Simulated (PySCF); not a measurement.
Species: C₃H₈N (charge +1).
Atom-mapped SMILES: `[CH2:1]=[CH:2][CH2:3][NH3+:4]` (hydrogens: H5, H6 on C1; H7 on C2; H8, H9 on C3; H10, H11, H12 on N4)

The closed-shell SCF was solved with PySCF and density fitting under several settings on one GFN2-xTB geometry (grid level 2 and gas phase unless stated).

```json
{"settings": "wB97X-D/STO-3G, fitting basis def2-universal-jkfit", "basis functions": "28", "SCF cycles": "9", "E (Eh)": "-171.4777", "HOMO (eV)": "-13.15", "LUMO (eV)": "-0.06"}
{"settings": "PBE0/pcSseg-1", "basis functions": "108", "SCF cycles": "12", "E (Eh)": "-173.3754", "HOMO (eV)": "-12.61", "LUMO (eV)": "-5.14"}
```

Q: Estimate the rows for these settings: (1) X3LYP/IGLO-II, IEF-PCM chloroform, grid level 1; (2) PBE0/pcJ-1.

A: 
```
                                       settings  basis functions  SCF cycles     E (Eh)  HOMO (eV)  LUMO (eV)
X3LYP/IGLO-II, IEF-PCM chloroform, grid level 1              136          10  -173.6647      -8.81      -1.38
                                     PBE0/pcJ-1              188          14  -173.4093     -12.58      -5.11
```

Q: Over all rows, what range does the HOMO–LUMO gap span?

A: From 7.43 eV (X3LYP/IGLO-II, IEF-PCM chloroform, grid level 1) to 13.09 eV (wB97X-D/STO-3G, fitting basis def2-universal-jkfit). The functional of the narrowest has 22 % exact exchange, that of the widest range-separated exact exchange.

Q: Compare two rows with the functional PBE0: PBE0/pcSseg-1 and PBE0/pcJ-1. Which energy is lower, and by how much?

A: PBE0/pcJ-1 (188 functions) lies 0.0339 Eh or 21 kcal/mol below PBE0/pcSseg-1 (108 functions).

Whole jobs, the steps after the SCF included, on one thread, Arm Neoverse V1 (aarch64), no GPU (shared host):

| settings | work after the SCF | wall time | peak memory |
| --- | --- | --- | --- |
| wB97X-D/STO-3G, fitting basis def2-universal-jkfit | 25 singlets by TDA, 2 Tamm–Dancoff triplets, polarisability | 2.4 s | 0.36 GiB |
| PBE0/pcSseg-1 | shieldings | 5.7 s | 0.51 GiB |
| X3LYP/IGLO-II, IEF-PCM chloroform, grid level 1 | spin–spin couplings from 12 perturbed nuclei, spin–dipole term for 1 of them | 8.6 s | 0.61 GiB |
| PBE0/pcJ-1 | 12 singlets by full TDDFT, polarisability | 20 s | 0.69 GiB |

wB97X-D ran without the empirical dispersion term, which would shift the total energy alone. Cycle counts include a coarse-grid stage where the run had one. The species at its GFN2-xTB geometry (one conformer only).

The values belong to the conformer `[CH2:1]=[CH:2][CH2:3][NH3+:4]`: C1–C2–C3–N4 -119°.
